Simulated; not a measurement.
## Worked example: correlation energy of F–CH–Si⁺, doublet

Geometry: that of the F–CH–Si, triplet, kept fixed.

```yaml
atoms:
  - { symbol: F, position_ang: [0.0000, -0.3007, 1.5334] }
  - { symbol: C, position_ang: [0.0000, 0.5190, 0.4846] }
  - { symbol: Si, position_ang: [0.0000, -0.0743, -1.2746] }
  - { symbol: H, position_ang: [0.0000, 1.5537, 0.8407] }
```

Basis cc-pVDZ. Only valence electrons are correlated (noble-gas cores frozen), which leaves 15 electrons in 44 orbitals. Prefix R: restricted or restricted open-shell reference; prefix U: unrestricted.

Full CI isn't at hand for all of this; UCCSDT(Q) serves as the reference, and is uncertain by the last step of the cluster series or more.

UCCSD has a T1 diagnostic of 0.028 and a largest doubles amplitude of 0.08.

Runs differ by some tens of microhartree through their thresholds and, for an open shell, their frozen cores, so steps under 0.03 kcal/mol mean nothing.

Here the R and U totals at CCSDT(Q) differ by 0.11 kcal/mol, a measure of how far such totals hang on the determinant and its frozen core.

| level | total energy (hartree) |
| --- | --- |
| UHF | -426.441645 |
| UMP2 | -426.796519 |
| UCCSD | -426.828906 |
| UCCSD(T) | -426.839498 |
| UCCSDT | -426.840793 |
| UCCSDT(Q) | -426.841706 |

Q: What is the correlation energy at UCCSDT(Q), and what share of it do UMP2 and UCCSD recover?

A: E(corr) = -426.841706 − (-426.441645) = -0.400061 hartree = -10.886 eV. UMP2: -0.354874 / -0.400061 = 88.70 %. UCCSD: -0.387261 / -0.400061 = 96.80 %.

Q: By how many kcal/mol does UCCSD(T) miss UCCSDT(Q) (1 hartree = 627.509 kcal/mol), and which steps make up the rest?

A: -426.839498 − (-426.841706) = 0.002208 hartree = 1.39 kcal/mol. Steps: UCCSDT − UCCSD(T) = -0.81, UCCSDT(Q) − UCCSDT = -0.57 kcal/mol. Differences between like states or geometries often cancel part of this.

Time and hardware: 77 timed runs behind this (inputs of 4 atoms) took 0.37 to 27 s of wall time each (median 4.1 s), on 1 to 2 threads of AMD EPYC 7R13, plus one NVIDIA H100 GPU for 11 of the runs. For example: CCSDT(Q)/cc-pVDZ (10 runs), 2.1 to 8.5 s each on one NVIDIA H100 GPU, with 2 threads; CCSD(T)/cc-pVDZ (10 runs), 1.9 to 22 s each on one thread. Launch command of the longest: `dft run in.yaml --threads 1 --pin off --events-out ev --progress --plain --max-ram 2560MiB --backend cpu`. Each time covers all that its run computed. The hosts and some GPUs were shared with other jobs. The program was a development build.
